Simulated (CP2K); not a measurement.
# C2H2O (oxirene) at BLYP-D3(BJ)/DZVP-MOLOPT-SR-GTH (core potential), part 2 of 2

CP2K 2026.2.

## 3. The triplet at the same level

job.inp

```
&FORCE_EVAL
   METHOD Quickstep
   &DFT
      BASIS_SET_FILE_NAME BASIS_MOLOPT
      POTENTIAL_FILE_NAME GTH_POTENTIALS
      MULTIPLICITY 3
      UKS T
      &QS
         METHOD GPW
         EPS_DEFAULT 1.0E-10
      &END QS
      &MGRID
         CUTOFF 400
         REL_CUTOFF 50
         NGRIDS 4
      &END MGRID
      &POISSON
         PERIODIC NONE
         POISSON_SOLVER MULTIPOLE
      &END POISSON
      &SCF
         SCF_GUESS ATOMIC
         EPS_SCF 1.0E-06
         MAX_SCF 50
         &OT
            MINIMIZER DIIS
            PRECONDITIONER FULL_ALL
         &END OT
         &OUTER_SCF
            EPS_SCF 1.0E-06
            MAX_SCF 10
         &END OUTER_SCF
      &END SCF
      &XC
         &XC_FUNCTIONAL BLYP
         &END XC_FUNCTIONAL
         &VDW_POTENTIAL
            POTENTIAL_TYPE PAIR_POTENTIAL
            &PAIR_POTENTIAL
               TYPE DFTD3(BJ)
               PARAMETER_FILE_NAME dftd3.dat
               REFERENCE_FUNCTIONAL BLYP
               R_CUTOFF 15
            &END PAIR_POTENTIAL
         &END VDW_POTENTIAL
      &END XC
      &PRINT
         &MOMENTS
            PERIODIC F
            REFERENCE COM
            MAX_MOMENT 1
         &END MOMENTS
         &MO_CUBES
            NLUMO 5
            NHOMO -1
            WRITE_CUBE F
         &END MO_CUBES
         &HIRSHFELD OFF
         &END HIRSHFELD
      &END PRINT
   &END DFT
   &SUBSYS
      &CELL
         ABC 9.6 9.2 8.2
         PERIODIC NONE
      &END CELL
      &COORD
         C     -0.550820    -0.179980    -0.281690
         C      0.460490     0.413850     0.178260
         O      0.401180    -1.038480     0.459010
         H     -1.479160    -0.375050    -0.779730
         H      1.168330     1.179640     0.424140
      &END COORD
      &TOPOLOGY
         &CENTER_COORDINATES
         &END CENTER_COORDINATES
      &END TOPOLOGY
      &KIND C
         BASIS_SET DZVP-MOLOPT-SR-GTH-q4
         POTENTIAL GTH-BLYP-q4
      &END KIND
      &KIND O
         BASIS_SET DZVP-MOLOPT-SR-GTH-q6
         POTENTIAL GTH-BLYP-q6
      &END KIND
      &KIND H
         BASIS_SET DZVP-MOLOPT-SR-GTH-q1
         POTENTIAL GTH-BLYP-q1
      &END KIND
   &END SUBSYS
&END FORCE_EVAL

&GLOBAL
   PROJECT_NAME job
   RUN_TYPE ENERGY
   PRINT_LEVEL MEDIUM
&END GLOBAL
```

Run with:

```
$ OMP_NUM_THREADS=1 cp2k.psmp job.inp > job.out
```

Output:

```text
CP2K| version string:                                       CP2K version 2026.2
 CP2K| Input file name                                                   job.inp

 GLOBAL| Basis set file name                                        BASIS_MOLOPT
 GLOBAL| Potential file name                                      GTH_POTENTIALS
 GLOBAL| Coordinate file name                                      __STD_INPUT__
 GLOBAL| Method name                                                        CP2K
 GLOBAL| Project name                                                        job
 GLOBAL| Run type                                                         ENERGY
 GLOBAL| FFT library                                                       FFTW3
 GLOBAL| Diagonalization library                                       ScaLAPACK
 GLOBAL| Global print level                                               MEDIUM
 GLOBAL| Total number of message passing processes                             1
 GLOBAL| Number of threads for this process                                    1
 GLOBAL| CPU model name                                                  UNKNOWN

 CELL| Volume [angstrom^3]:                                           724.224000
 CELL| Vector a [angstrom]:       9.600     0.000     0.000   |a| =     9.600000
 CELL| Vector b [angstrom]:       0.000     9.200     0.000   |b| =     9.200000
 CELL| Vector c [angstrom]:       0.000     0.000     8.200   |c| =     8.200000
 CELL| Angle (b,c), alpha [degree]:                                    90.000000
 CELL| Angle (a,c), beta  [degree]:                                    90.000000
 CELL| Angle (a,b), gamma [degree]:                                    90.000000
 CELL| Numerically orthorhombic:                                             YES
 CELL| Periodicity                                                          NONE

 GENERATE|  Preliminary Number of Bonds generated:                             0
 GENERATE|  Achieved consistency in connectivity generation.

 PW_GRID| Information for grid number                                          1
 PW_GRID| Cutoff [a.u.]                                                     34.5
 PW_GRID| spherical cutoff:                                                   NO
 PW_GRID|   Bounds   1              0      49                Points:          50
 PW_GRID|   Bounds   2              0      49                Points:          50
 PW_GRID|   Bounds   3              0      49                Points:          50
 PW_GRID| Volume element (a.u.^3)  0.3910E-01     Volume (a.u.^3)      4887.3059
 PW_GRID| Grid span                                                    HALFSPACE

 DFT| Spin unrestricted (spin-polarized) Kohn-Sham calculation               UKS
 DFT| Multiplicity                                                             3
 DFT| Number of spin states                                                    2
 DFT| Charge                                                                   0
 DFT| Self-interaction correction (SIC)                                       NO
 DFT| Cutoffs: density                                              1.000000E-10
 DFT|          gradient                                             1.000000E-10
 DFT|          tau                                                  1.000000E-10
 DFT|          cutoff_smoothing_range                               0.000000E+00
 DFT| XC density smoothing                                                  NONE
 DFT| XC derivatives                                                          PW

 FUNCTIONAL| BECKE88:
 FUNCTIONAL| LYP:

 vdW POTENTIAL|                                                   Pair Potential
 vdW POTENTIAL|          DFT-D3 (Version 3.1)
 vdW POTENTIAL|          Potential Form: S. Grimme et al, JCP 132: 154104 (2010)
 vdW POTENTIAL|          BJ Damping: S. Grimme et al, JCC 32: 1456 (2011)
 vdW POTENTIAL|          Cutoff Radius [Bohr]:                             28.35
 vdW POTENTIAL|          s6 Scaling Factor:                               1.0000
 vdW POTENTIAL|          a1 Damping Factor:                               0.4298
 vdW POTENTIAL|          s8 Scaling Factor:                               2.6996
 vdW POTENTIAL|          a2 Damping Factor:                               4.2359
 vdW POTENTIAL|          Cutoff for CN calculation:                   0.1000E-05

 QS| Method:                                                                 GPW
 QS| Density plane wave grid type                        NON-SPHERICAL FULLSPACE
 QS| Number of grid levels:                                                    4
 QS| Density cutoff [a.u.]:                                                200.0
 QS| Multi grid cutoff [a.u.]: 1) grid level                               200.0
 QS|                           2) grid level                                66.7
 QS|                           3) grid level                                22.2
 QS|                           4) grid level                                 7.4
 QS| Grid level progression factor:                                          3.0
 QS| Relative density cutoff [a.u.]:                                        25.0
 QS| Interaction thresholds: eps_pgf_orb:                                1.0E-05
 QS|                         eps_filter_matrix:                          0.0E+00
 QS|                         eps_core_charge:                            1.0E-12
 QS|                         eps_rho_gspace:                             1.0E-10
 QS|                         eps_rho_rspace:                             1.0E-10
 QS|                         eps_gvg_rspace:                             1.0E-05
[... 167 lines left out ...]
  Step     Update method      Time    Convergence         Total energy    Change
[... 1 line left out ...]
  Decoupling Energy:                                               0.0001990032
[... 1 line left out ...]
  Decoupling Energy:                                               0.0008040092
[... 1 line left out ...]
  Decoupling Energy:                                               0.0000401303
[... 1 line left out ...]
  Decoupling Energy:                                               0.0001276661
[... 1 line left out ...]
  Decoupling Energy:                                               0.0000734492
[... 1 line left out ...]
  Decoupling Energy:                                               0.0001156560
[... 1 line left out ...]
  Decoupling Energy:                                               0.0000983530
[... 1 line left out ...]
  Decoupling Energy:                                               0.0000993834
[... 1 line left out ...]
  Decoupling Energy:                                               0.0001079318
[... 1 line left out ...]
  Decoupling Energy:                                               0.0001025382
[... 1 line left out ...]
  Decoupling Energy:                                               0.0001090034
[... 1 line left out ...]
  Decoupling Energy:                                               0.0001063816
[... 1 line left out ...]
  Decoupling Energy:                                               0.0001123112
[... 1 line left out ...]
  Decoupling Energy:                                               0.0001484387
[... 1 line left out ...]
  Decoupling Energy:                                               0.0001515298
[... 1 line left out ...]
  Decoupling Energy:                                               0.0000995416
[... 1 line left out ...]
  Decoupling Energy:                                               0.0001671643
[... 1 line left out ...]
  Decoupling Energy:                                               0.0001127038
[... 1 line left out ...]
  Decoupling Energy:                                               0.0001477460
[... 1 line left out ...]
  Decoupling Energy:                                               0.0001288573
[... 1 line left out ...]
  Decoupling Energy:                                               0.0001392738
[... 1 line left out ...]
  Decoupling Energy:                                               0.0001402063
[... 1 line left out ...]
  Decoupling Energy:                                               0.0001290942
[... 1 line left out ...]
  Decoupling Energy:                                               0.0001378445
[... 1 line left out ...]
  Decoupling Energy:                                               0.0001380032
[... 1 line left out ...]
  Decoupling Energy:                                               0.0001367604
[... 1 line left out ...]
  Decoupling Energy:                                               0.0001376296
[... 1 line left out ...]
  Decoupling Energy:                                               0.0001369559
[... 1 line left out ...]
  Decoupling Energy:                                               0.0001373009
[... 1 line left out ...]
  Decoupling Energy:                                               0.0001373082
[... 1 line left out ...]
  Decoupling Energy:                                               0.0001372161
[... 1 line left out ...]
  Decoupling Energy:                                               0.0001373219
[... 1 line left out ...]
  Decoupling Energy:                                               0.0001372741
[... 1 line left out ...]
  Decoupling Energy:                                               0.0001372849
    34 OT DIIS     0.15E+00    1.3     0.00000380       -28.2809049690 -8.77E-09
  Decoupling Energy:                                               0.0001372849
    35 OT DIIS     0.15E+00    1.3     0.00000275       -28.2809049724 -3.38E-09
  Decoupling Energy:                                               0.0001372829
    36 OT DIIS     0.15E+00    1.3     0.00000126       -28.2809049756 -3.17E-09
  Decoupling Energy:                                               0.0001372828
    37 OT DIIS     0.15E+00    1.3     0.00000094       -28.2809049761 -4.70E-10

  *** SCF run converged in    37 steps ***

  Electronic density on regular grids:        -16.0000000005       -0.0000000005
  Core density on regular grids:               15.9999999990       -0.0000000010
  Total charge density on r-space grids:       -0.0000000014
  Total charge density g-space grids:          -0.0000000014

  Overlap energy of the core charge distribution:               0.00000529575447
  Self energy of the core charge distribution:                -71.24259432976207
  Core Hamiltonian energy:                                     21.30525258941751
  Hartree energy:                                              29.23773437969162
  Exchange-correlation energy:                                 -7.57700639007371
  Dispersion energy:                                           -0.00429652109242

  Total energy:                                               -28.28090497606460

  outer SCF iter =    1 RMS gradient =   0.94E-06 energy =        -28.2809049761
  outer SCF loop converged in   1 iterations or   37 steps

  Integrated spin density:                                          2.0000000002
  Integrated absolute spin density:                                 2.0827384466
  Ideal and single determinant S**2 :                    2.000000       2.007058

 !-----------------------------------------------------------------------------!
                     Mulliken Population Analysis

 #  Atom  Element  Kind  Atomic population (alpha,beta) Net charge  Spin moment
       1     C        1         2.372288     1.560029     0.067683     0.812260
       2     C        1         2.372218     1.560257     0.067525     0.811961
       3     O        2         3.284427     2.918130    -0.202558     0.366297
       4     H        3         0.485498     0.480793     0.033708     0.004705
       5     H        3         0.485568     0.480791     0.033641     0.004777
 # Total charge and spin        9.000000     7.000000    -0.000000     2.000000

 !-----------------------------------------------------------------------------!

 ELECTRIC/MAGNETIC MOMENTS
  Reference Point [Bohr]              9.59006605      7.97517714      8.30909490
  Charges
    Electronic=    -16.00000000    Core=    16.00000000    Total=    -0.00000000
  Dipoles are based on the traditional operator.
  Dipole moment [Debye]
    X= -0.4756023E+00 Y=  0.1230896E+01 Z= -0.5467691E+00  Total=      1.4283763

  Eigenvalues of the occupied subspace spin            1
 ---------------------------------------------
      -1.00502471     -0.64883240     -0.53901939     -0.47373338
      -0.40522795     -0.35317870     -0.35108140     -0.21869032
      -0.07154729
 Fermi Energy [eV] :   -1.946901

  Eigenvalues of the occupied subspace spin            2
 ---------------------------------------------
      -0.98352757     -0.61785910     -0.51458654     -0.46143043
      -0.34429403     -0.33855868     -0.33842996
 Fermi Energy [eV] :   -9.209148

  Using OT eigensolver for additional unoccupied orbitals spin            1
  Lowest Eigenvalues of the unoccupied subspace spin            1
 -----------------------------------------------------
 OT| Eigensolver reached convergence in 123 iterations
       0.02090399      0.06443726      0.11128884      0.13621793
       0.34307685

  Using OT eigensolver for additional unoccupied orbitals spin            2
  Lowest Eigenvalues of the unoccupied subspace spin            2
 -----------------------------------------------------
 OT| Eigensolver reached convergence in 131 iterations
      -0.13493584      0.02262854      0.04061981      0.08259613
       0.13165157

 HOMO - LUMO gap [eV] :    2.515727
 HOMO - LUMO gap [eV] :    5.537357

 ENERGY| Total FORCE_EVAL ( QS ) energy [hartree]            -28.280904976064601

 MEMORY| Estimated peak process memory [MiB]                                 842

 -------------------------------------------------------------------------------
 ----                             MULTIGRID INFO                            ----
 -------------------------------------------------------------------------------
 count for grid        1:          10151          cutoff [a.u.]          200.00
 count for grid        2:           4357          cutoff [a.u.]           66.67
 count for grid        3:           2347          cutoff [a.u.]           22.22
 count for grid        4:            654          cutoff [a.u.]            7.41
 total gridlevel count  :          17509

 -------------------------------------------------------------------------------
 -                                                                             -
 -                                T I M I N G                                  -
 -                                                                             -
 -------------------------------------------------------------------------------
 SUBROUTINE                       CALLS  ASD         SELF TIME        TOTAL TIME
                                MAXIMUM       AVERAGE  MAXIMUM  AVERAGE  MAXIMUM
 CP2K                                 1  1.0    0.120    0.120   50.645   50.645
 qs_energies                          1  2.0    0.000    0.000   50.158   50.158
 scf_env_do_scf                       1  3.0    0.000    0.000   48.747   48.747
 scf_env_do_scf_inner_loop           37  4.0    0.003    0.003   47.534   47.534
 qs_ks_update_qs_env                 38  5.0    0.000    0.000   40.451   40.451
 rebuild_ks_matrix                   37  6.0    0.000    0.000   40.449   40.449
 qs_ks_build_kohn_sham_matrix        37  7.0    0.004    0.004   40.449   40.449
 qs_vxc_create                       37  8.0    0.001    0.001   32.355   32.355
 xc_vxc_pw_create                    37  9.0    0.502    0.502   32.355   32.355
 fft_wrap_pw1pw2                   1232 10.4    0.017    0.017   30.592   30.592
 fft_wrap_pw1pw2_200                782 11.9    0.175    0.175   29.495   29.495
 fft3d_s                           1233 12.4   19.132   19.132   19.143   19.143
 xc_pw_derive                       444 11.0    0.004    0.004   18.482   18.482
 xc_rho_set_and_dset_create          37 10.0    2.170    2.170   17.980   17.980
 xc_pw_divergence                    74 10.0    0.002    0.002   13.551   13.551
 -------------------------------------------------------------------------------

 -------------------------------------------------------------------------------
```

It took 51 s on 1 thread of Arm Neoverse V1, shared host; peak memory 0.82 GiB.

## 4. Outcome

What follows sums up all 2 parts.

Level: BLYP-D3(BJ)/DZVP-MOLOPT-SR-GTH (core potential).

```
                                        quantity          value
                           singlet: total energy   -28.37141 Eh
                          singlet: dipole moment         2.24 D
                            singlet: HOMO energy       -4.13 eV
                            singlet: LUMO energy       -1.10 eV
                          singlet: HOMO–LUMO gap        3.03 eV
                      singlet: dispersion energy  -11.28 kJ/mol
                           triplet: total energy   -28.28090 Eh
                          triplet: dipole moment         1.43 D
     triplet: HOMO energy (highest over α and β)       -1.95 eV
                      triplet: dispersion energy  -11.28 kJ/mol
                                   triplet: ⟨S²⟩          2.007
vertical energy of the triplet above the singlet       2.463 eV
```

In words: At this shape the triplet lies 2.46 eV (238 kJ/mol) above the singlet.
